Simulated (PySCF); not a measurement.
PySCF (NMR shieldings with GIAOs, density fitting), isolated neutral molecules in closed-shell states, PBE0-D3(BJ)/def2-TZVP geometries kept fixed through all settings. KT3: no exact exchange; PBE0: 25 % exact exchange.

HOMO energy (eV):

| molecule | KT3/pcSseg-2 | PBE0/pcSseg-2 |
| --- | --- | --- |
| Cc1cocn1 | -5.97 | ? |
| Cc1ncco1 | -5.91 | -7.00 |
| OC(F)(F)F | -8.88 | -10.65 |
| O=C1CCC(=O)N1 | -6.32 | -7.78 |
| Cc1ccon1 | -6.56 | -7.72 |
| Cl/C=C\Cl | -6.31 | -7.42 |
| O=C=NC1CC1 | -6.29 | -7.50 |

Q: What should PBE0/pcSseg-2 give for `Cc1cocn1`?

A: The functional change moves the other 6 molecules by -1.30 eV on average (standard deviation 0.27), which puts `Cc1cocn1` at -5.97 − 1.30 = -7.27 eV. A straight line through the pairs, y = 1.215x + 0.14, gives -7.11 eV. The run gave -7.06 eV: the mean change misses by 0.21, the line by 0.05 eV.

Q: Which of the two rules would one have trusted beforehand?

A: Leaving out each listed molecule in turn and predicting it from the rest, the mean change misses by 0.252 eV on average and the line by 0.122; so the fitted line, and for `Cc1cocn1` it was the closer one.

Q: Is the change the same for all, and does it alter the order of the molecules?

A: Among the 6 molecules with both values given it runs from -1.77 eV for `OC(F)(F)F` to -1.09 eV for `Cc1ncco1`; `Cc1cocn1` moves by -1.09 eV, inside this range. The change is of one sign for all of them. Of the 15 pairs among the 6, 2 change order, the widest-spaced at KT3/pcSseg-2 being `Cc1ccon1` and `O=C1CCC(=O)N1`, 0.24 eV apart there.

Neither level serves as a reference here, and other classes of molecule may behave otherwise.

Wall times with 6 to 12 atoms in the input: PBE0/pcSseg-2 NMR shielding (7 runs), 10 to 68 s each; KT3/pcSseg-2 NMR shielding (7 runs), 14 to 74 s each. They ran on one thread of various Arm Neoverse and Intel Xeon processors. The times give a sense of scale, and aren't a controlled comparison. The hosts were shared with other jobs.
